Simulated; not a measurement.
# I: LDA, GGA and meta-GGA on one cell

How much do pressure and electronic structure of I hang on the functional? The cell is held and solved under LDA, PBEsol, r²SCAN. Some runs scale the volume too.

Method: DFT, scalar-relativistic, functionals as named in each step.

## (1) The system as given

Symmetry: Im-3m, No. 229, cubic system. Conventional cell: a = 4.155 Å, b = 4.155 Å, c = 4.155 Å, α = 90.00°, β = 90.00°, γ = 90.00°. Around I (site symmetry m-3m) lie 8 I at 3.60 Å.

Structure file:

```cif
data_structure
_symmetry_space_group_name_H-M 'P 1'
_symmetry_Int_Tables_number 1
_cell_length_a 3.5982
_cell_length_b 3.5982
_cell_length_c 3.5982
_cell_angle_alpha 109.471
_cell_angle_beta 109.471
_cell_angle_gamma 109.471
_cell_volume 35.86
loop_
_atom_site_label
_atom_site_type_symbol
_atom_site_fract_x
_atom_site_fract_y
_atom_site_fract_z
_atom_site_occupancy
I1 I 0.00000 0.00000 0.00000 1
```

## (2) LDA, LAPW

Input file input.yaml:

```yaml
crystal:
  lattice:
    - [-2.077410125, 2.077410125, 2.077410125]
    - [2.077410125, -2.077410125, 2.077410125]
    - [2.077410125, 2.077410125, -2.077410125]
  atoms:
    - { symbol: I, position: [0.0, 0.0, 0.0] }
kpoints:
  mp_grid: { grid: [14, 14, 14] }
  band_path:
    path:
      - [0.0, 0.0, 0.0]
      - [0.5, -0.5, 0.5]
      - [0.0, 0.0, 0.5]
      - [0.0, 0.0, 0.0]
      - [0.25, 0.25, 0.25]
      - [0.5, -0.5, 0.5]
      - [0.25, 0.25, 0.25]
      - [0.0, 0.0, 0.5]
    npoints: 5
scf:
  occupations: { method: fermi_dirac, width: 0.03 }
hamiltonian:
  xc: lda
  pseudopotentials: { kind: all_electron, lapw: { basis_error: 0.00025 } }
output:
  forces: true
  stress: true
  eigenvalues: true
```

Run with:

```sh
dft run input.yaml --threads 1 --pin off --max-ram 2048MiB --backend cpu --events-out ev --progress --plain --runs-dir out
```

Log (excerpt; [...] marks lines left out):

```text
LAPW: plane waves up to 6.041 Å⁻¹, error target 2.5e-4 eV per atom; small_component_spin mean_spin; I in spheres of 1.799 Å, 25 of its electrons in bands, Dirac shells []
[...]
Pseudopotentials: kind: all_electron
Pseudopotential: I, LAPW, valence charge 25, Koelling and Harmon's equation, gaussian nucleus
Functional definition: SPW92
[...]
Crystal: 1 atoms, lattice volume = 35.861 Å³
Basis set: ecut = 139.03607938261234 eV, 135 PW (Γ), exchange–correlation at level 2
Bands: 17, of which v1, the nominal top of the filled ones, is band 13 counted from 1 (12 counted from 0)
Symmetry: 48 space group operations
Space group: Im-3m (ITA 229), of the structure as read, at distance tolerance 3.3e-5 Å
k-points: 104 of 2744
[...]
SCF iter   1: F=—  HF=-193484.629480 eV  |F-HF|=—  |Δ(HF+E_count)|=         —  Δρ=3.06e-3  dr2=2.22e-3  ethr=8.78e-6  ⟨swp⟩=4.1  Hψ=12293  notcnv=0
[...]
SCF iter   7: F=-193484.624362 eV  HF=-193484.624362 eV  |F-HF|=5.68e-9  |Δ(HF+E_count)|=   1.66e-9  Δρ=7.54e-6  dr2=3.57e-8  ethr=1.26e-9  ⟨swp⟩=2.0  Hψ=5380  notcnv=0
[...]
NSCF: frozen V_eff on 36 k-points
SCF converged after 7 iterations
Free energy (F): -193484.624362 eV
[...]
E sigma→0 (E₀):  -193484.620551 eV
Entropy (-TS):   -0.007622 eV (-7.622 meV/atom)
Fermi energy:    8.632866 eV
[...]
--- Forces (eV/Å), atoms counted from 1 ---
  atom   1  I     -0.00000000     0.00000000     0.00000000
[...]
--- Stress (GPa, compression-positive) ---
       -3.352574       0.000000       0.000000
        0.000000      -3.352574      -0.000000
        0.000000      -0.000000      -3.352574
  P = ⅓ Tr σ = -3.3526 GPa (-33.526 kbar)
--- Band table (eV; the first three rows and the last of 104) ---
  k-point 0: bands = ["-165.8613", "-113.0504", "-113.0504", "-113.0504", "-36.1175", "-36.1175", "-36.1175", "-36.1151", "-36.1151", "-4.8590", "9.4253", "9.4253", "9.4253", "15.2831", "18.5465", "18.5465", "18.5465"]
[...]
```

It took 4.7 s on 1 thread of AMD EPYC 9R14 (Zen 4), shared host; peak memory 0.33 GiB.

This run gives: pressure -3.35 GPa; no gap.

## (3) LDA, PAW

input.yaml: that of step 2 with these lines changed.

```diff
@@ -24,3 +24,3 @@
   xc: lda
-  pseudopotentials: { kind: all_electron, lapw: { basis_error: 0.00025 } }
+  pseudopotentials: { kind: paw }
 output:
@@ -29 +29,2 @@
   eigenvalues: true
+  efg: { contact_densities: true }
```

Run with:

```sh
dft run input.yaml --threads 1 --pin off --max-ram 2048MiB --backend cpu --events-out ev --progress --plain --runs-dir out
```

Log (excerpt; [...] marks lines left out):

```text
I: output.efg is read without spin–orbit coupling, which moves field gradients at and beside such atoms by some per cent and up to a factor of two; PAW files take it under magnetization.noncollinear and magnetization.spin_orbit
[...]
Pseudopotentials: kind: paw
Pseudopotential: I, paw, valence charge 17, recommended cutoff 420 eV (normal)
Functional definition: SPW92
[...]
Crystal: 1 atoms, lattice volume = 35.861 Å³
Basis set: ecut = 420 eV, 683 PW (Γ)
Bands: 13, of which v1, the nominal top of the filled ones, is band 9 counted from 1 (8 counted from 0)
Symmetry: 48 space group operations
Space group: Im-3m (ITA 229), of the structure as read, at distance tolerance 3.3e-5 Å
k-points: 104 of 2744
[...]
SCF iter   1: F=—  HF=-7355.476882 eV  |F-HF|=—  |Δ(HF+E_count)|=         —  Δρ=3.68e-3  dr2=1.66e-3  ethr=1.77e-3  ⟨swp⟩=6.1  Hψ=8928  notcnv=0
[...]
NSCF: frozen V_eff on 36 k-points
SCF converged after 7 iterations
Free energy (F): -7355.475758 eV
[...]
E sigma→0 (E₀):  -7355.471947 eV
Entropy (-TS):   -0.007622 eV (-7.622 meV/atom)
Fermi energy:    6.828499 eV
[...]
--- Forces (eV/Å), atoms counted from 1 ---
  atom   1  I      0.00000000    -0.00000000     0.00000000
[...]
--- Stress (GPa, compression-positive) ---
       -3.359136       0.000000       0.000000
        0.000000      -3.359136      -0.000000
        0.000000      -0.000000      -3.359136
  P = ⅓ Tr σ = -3.3591 GPa (-33.591 kbar)
--- PAW observables at the nuclei: V_zz in 10²¹ V/m², potentials from the cell's mean, atoms counted from 1 ---
  atom   1  I  V_zz =    +0.000000   η = 0.0000   by run symmetry: forbidden
            electrostatic potential = -8888.038549 V   contact ρ = 1597698.382072 e/Å³
--- Band table (eV; the first three rows and the last of 104) ---
  k-point 0: bands = ["-37.9287", "-37.9287", "-37.9287", "-37.9263", "-37.9263", "-6.6611", "7.6209", "7.6209", "7.6209", "13.4795", "16.7427", "16.7427", "16.7427"]
[...]
```

Wall time 2.6 s (1 thread of AMD EPYC 9R14 (Zen 4), shared host); peak memory 0.43 GiB.

Result: pressure -3.36 GPa; no gap.

## (4) LDA, LAPW, volume × 1.04

Input file input.yaml:

```yaml
crystal:
  lattice:
    - [-2.1047476038, 2.1047476038, 2.1047476038]
    - [2.1047476038, -2.1047476038, 2.1047476038]
    - [2.1047476038, 2.1047476038, -2.1047476038]
  atoms:
    - { symbol: I, position: [0.0, 0.0, 0.0] }
kpoints:
  mp_grid: { grid: [14, 14, 14] }
scf:
  occupations: { method: fermi_dirac, width: 0.03 }
hamiltonian:
  xc: lda
  pseudopotentials: { kind: all_electron, lapw: { basis_error: 0.00025 } }
output:
  forces: true
  stress: true
  eigenvalues: true
```

Run with:

```sh
dft run input.yaml --threads 1 --pin off --max-ram 2048MiB --backend cpu --events-out ev --progress --plain --runs-dir out
```

Log (excerpt; [...] marks lines left out):

```text
LAPW: plane waves up to 5.926 Å⁻¹, error target 2.5e-4 eV per atom; small_component_spin mean_spin; I in spheres of 1.823 Å, 25 of its electrons in bands, Dirac shells []
[...]
Pseudopotentials: kind: all_electron
Pseudopotential: I, LAPW, valence charge 25, Koelling and Harmon's equation, gaussian nucleus
Functional definition: SPW92
[...]
Crystal: 1 atoms, lattice volume = 37.296 Å³
Basis set: ecut = 133.7847381805907 eV, 135 PW (Γ), exchange–correlation at level 2
Bands: 17, of which v1, the nominal top of the filled ones, is band 13 counted from 1 (12 counted from 0)
Symmetry: 48 space group operations
Space group: Im-3m (ITA 229), of the structure as read, at distance tolerance 3.3e-5 Å
k-points: 104 of 2744
[...]
SCF iter   1: F=—  HF=-193484.597300 eV  |F-HF|=—  |Δ(HF+E_count)|=         —  Δρ=2.96e-3  dr2=2.25e-3  ethr=8.89e-6  ⟨swp⟩=4.1  Hψ=12236  notcnv=0
[...]
the basis was enlarged: its passes take 2.5 MiB over the memory plan, 1 of 1 planned eigensolver slots
[...]
SCF iter   7: F=-193484.591375 eV  HF=-193484.591375 eV  |F-HF|=5.56e-9  |Δ(HF+E_count)|=   1.34e-8  Δρ=8.52e-6  dr2=2.87e-8  ethr=2.30e-9  ⟨swp⟩=2.0  Hψ=5421  notcnv=0
[...]
SCF converged after 7 iterations
Free energy (F): -193484.591375 eV
[...]
E sigma→0 (E₀):  -193484.587428 eV
Entropy (-TS):   -0.007895 eV (-7.895 meV/atom)
Fermi energy:    7.976903 eV
[...]
--- Forces (eV/Å), atoms counted from 1 ---
  atom   1  I     -0.00000000     0.00000000    -0.00000000
[...]
--- Stress (GPa, compression-positive) ---
       -3.981594       0.000000      -0.000000
        0.000000      -3.981594      -0.000000
       -0.000000      -0.000000      -3.981594
  P = ⅓ Tr σ = -3.9816 GPa (-39.816 kbar)
--- Band table (eV; the first three rows and the last of 104) ---
  k-point 0: bands = ["-166.4339", "-113.6227", "-113.6227", "-113.6227", "-36.6879", "-36.6879", "-36.6879", "-36.6862", "-36.6862", "-5.2790", "8.7080", "8.7080", "8.7080", "14.4252", "17.8787", "17.8787", "17.8787"]
[...]
```

It took 4.3 s on 1 thread of AMD EPYC 9R14 (Zen 4), shared host; peak memory 0.32 GiB.

This run gives: pressure -3.98 GPa; no gap.

## (5) LDA, PAW, volume × 1.04

input.yaml: that of step 4 with these lines changed.

```diff
@@ -13,3 +13,3 @@
   xc: lda
-  pseudopotentials: { kind: all_electron, lapw: { basis_error: 0.00025 } }
+  pseudopotentials: { kind: paw }
 output:
@@ -18 +18,6 @@
   eigenvalues: true
+  efg: { contact_densities: true }
+  write_density: true
+  write_potential: true
+  elf: true
+  volumetric_format: npy
```

Run with:

```sh
dft run input.yaml --threads 1 --pin off --max-ram 2048MiB --backend cpu --events-out ev --progress --plain --runs-dir out
```

Log (excerpt; [...] marks lines left out):

```text
I: output.efg is read without spin–orbit coupling, which moves field gradients at and beside such atoms by some per cent and up to a factor of two; PAW files take it under magnetization.noncollinear and magnetization.spin_orbit
[...]
Pseudopotentials: kind: paw
Pseudopotential: I, paw, valence charge 17, recommended cutoff 420 eV (normal)
Functional definition: SPW92
[...]
Crystal: 1 atoms, lattice volume = 37.296 Å³
Basis set: ecut = 420 eV, 683 PW (Γ)
Bands: 13, of which v1, the nominal top of the filled ones, is band 9 counted from 1 (8 counted from 0)
Symmetry: 48 space group operations
Space group: Im-3m (ITA 229), of the structure as read, at distance tolerance 3.3e-5 Å
k-points: 104 of 2744
[...]
SCF iter   1: F=—  HF=-7355.443854 eV  |F-HF|=—  |Δ(HF+E_count)|=         —  Δρ=3.60e-3  dr2=1.61e-3  ethr=1.77e-3  ⟨swp⟩=6.0  Hψ=8914  notcnv=0
[...]
SCF converged after 8 iterations
Free energy (F): -7355.442724 eV
[...]
E sigma→0 (E₀):  -7355.438776 eV
Entropy (-TS):   -0.007895 eV (-7.895 meV/atom)
Fermi energy:    6.241761 eV
[...]
--- Forces (eV/Å), atoms counted from 1 ---
  atom   1  I      0.00000000    -0.00000000    -0.00000000
[...]
--- Stress (GPa, compression-positive) ---
       -3.987626       0.000000      -0.000000
       -0.000000      -3.987626      -0.000000
       -0.000000      -0.000000      -3.987626
  P = ⅓ Tr σ = -3.9876 GPa (-39.876 kbar)
--- PAW observables at the nuclei: V_zz in 10²¹ V/m², potentials from the cell's mean, atoms counted from 1 ---
  atom   1  I  V_zz =    +0.000000   η = 0.0000   by run symmetry: forbidden
            electrostatic potential = -8887.458160 V   contact ρ = 1597697.475513 e/Å³
--- Band table (eV; the first three rows and the last of 104) ---
  k-point 0: bands = ["-38.4306", "-38.4306", "-38.4306", "-38.4289", "-38.4289", "-7.0120", "6.9728", "6.9728", "6.9728", "12.6910", "16.1442", "16.1442", "16.1442"]
[...]
```

It took 2.6 s on 1 thread of AMD EPYC 9R14 (Zen 4), shared host; peak memory 0.43 GiB.

Result: pressure -3.99 GPa; no gap.

## (6) PBEsol, LAPW

Input file input.yaml:

```yaml
crystal:
  lattice:
    - [-2.077410125, 2.077410125, 2.077410125]
    - [2.077410125, -2.077410125, 2.077410125]
    - [2.077410125, 2.077410125, -2.077410125]
  atoms:
    - { symbol: I, position: [0.0, 0.0, 0.0] }
kpoints:
  mp_grid: { grid: [14, 14, 14] }
  band_path:
    path:
      - [0.0, 0.0, 0.0]
      - [0.5, -0.5, 0.5]
      - [0.0, 0.0, 0.5]
      - [0.0, 0.0, 0.0]
      - [0.25, 0.25, 0.25]
      - [0.5, -0.5, 0.5]
      - [0.25, 0.25, 0.25]
      - [0.0, 0.0, 0.5]
    npoints: 5
scf:
  occupations: { method: fermi_dirac, width: 0.03 }
hamiltonian:
  xc: pbesol
  pseudopotentials: { kind: all_electron, lapw: { basis_error: 0.00025 } }
output:
  forces: true
  stress: true
  eigenvalues: true
```

Run with:

```sh
dft run input.yaml --threads 1 --pin off --max-ram 2048MiB --backend cpu --events-out ev --progress --plain --runs-dir out
```

Log (excerpt; [...] marks lines left out):

```text
LAPW: plane waves up to 6.037 Å⁻¹, error target 2.5e-4 eV per atom; small_component_spin mean_spin; I in spheres of 1.799 Å, 25 of its electrons in bands, Dirac shells []
[...]
Pseudopotentials: kind: all_electron
Pseudopotential: I, LAPW, valence charge 25, Koelling and Harmon's equation, gaussian nucleus
Functional definition: PBEsol
[...]
Crystal: 1 atoms, lattice volume = 35.861 Å³
Basis set: ecut = 138.83979871752 eV, 135 PW (Γ), exchange–correlation at level 2
Bands: 17, of which v1, the nominal top of the filled ones, is band 13 counted from 1 (12 counted from 0)
Symmetry: 48 space group operations
Space group: Im-3m (ITA 229), of the structure as read, at distance tolerance 3.3e-5 Å
k-points: 104 of 2744
[...]
SCF iter   1: F=—  HF=-193560.899006 eV  |F-HF|=—  |Δ(HF+E_count)|=         —  Δρ=3.25e-3  dr2=2.54e-3  ethr=1.00e-5  ⟨swp⟩=4.1  Hψ=12211  notcnv=0
[...]
SCF iter   7: F=-193560.895928 eV  HF=-193560.895928 eV  |F-HF|=2.32e-8  |Δ(HF+E_count)|=   7.60e-8  Δρ=9.06e-6  dr2=4.45e-8  ethr=1.97e-9  ⟨swp⟩=2.0  Hψ=5379  notcnv=0
[...]
NSCF: frozen V_eff on 36 k-points
SCF converged after 7 iterations
Free energy (F): -193560.895928 eV
[...]
E sigma→0 (E₀):  -193560.892142 eV
Entropy (-TS):   -0.007571 eV (-7.571 meV/atom)
Fermi energy:    8.798021 eV
[...]
--- Forces (eV/Å), atoms counted from 1 ---
  atom   1  I     -0.00000000     0.00000000    -0.00000000
[...]
--- Stress (GPa, compression-positive) ---
       -2.414742       0.000000       0.000000
        0.000000      -2.414742       0.000000
        0.000000       0.000000      -2.414742
  P = ⅓ Tr σ = -2.4147 GPa (-24.147 kbar)
--- Band table (eV; the first three rows and the last of 104) ---
  k-point 0: bands = ["-166.0508", "-113.1123", "-113.1123", "-113.1123", "-36.0143", "-36.0143", "-36.0143", "-36.0122", "-36.0122", "-4.6583", "9.5946", "9.5946", "9.5946", "15.5021", "18.6640", "18.6640", "18.6640"]
[...]
```

It took 4.8 s on 1 thread of AMD EPYC 9R14 (Zen 4), shared host; peak memory 0.33 GiB.

Read from it: pressure -2.41 GPa; no gap.

(Part 1 of 2 ends here.)
